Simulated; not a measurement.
A structure relaxed at PBE-D4/def2-SVPD, charge -1, singlet:

Cartesian coordinates in Å:
```
C 0.522 0.647 0.279
C -0.540 -1.155 0.257
C -0.134 -0.316 1.255
C 0.072 -0.283 -0.826
C -0.539 1.157 -0.753
H -0.442 -0.218 2.314
H 0.051 1.762 -1.503
H 0.744 -0.650 -1.624
H -1.290 -1.971 0.231
H 1.556 1.027 0.370
```

Q: Give its formula and point group.

A: C₅H₅⁻. Point group Cs (tolerance 0.1 Å).

Q: Summarise the bond lengths by kind (pairs closer than 1.2 times the sum of covalent radii, bridged metal pairs left out).

A: 6 × C–C 1.37 to 1.57 Å; 5 × C–H 1.11 to 1.13 Å.

The restricted singlet is unstable towards broken spin symmetry in Hartree–Fock (as tested in another run); at PBE-D4/def2-SVPD this wasn't settled. The highest occupied level of the charge -1 singlet lies above zero (up to 2.06 eV). The electron is either unbound and held by the finite basis, or the level is raised by self-interaction error. Another isomer (singlet) lies 4.38 eV lower at PBE0-D4/def2-TZVPD; other spin states weren't run for this one.

Timing: the PBE-D4/def2-SVPD relaxation behind this (10 atoms in its input) needed 16 s (wall time) on 4 threads of Intel Xeon at 2.5 GHz. Command: `dft run in.yaml --threads 4 --pin off --events-out ev --progress --plain --max-ram 3916MiB`. The host was shared, and the program was a development build.
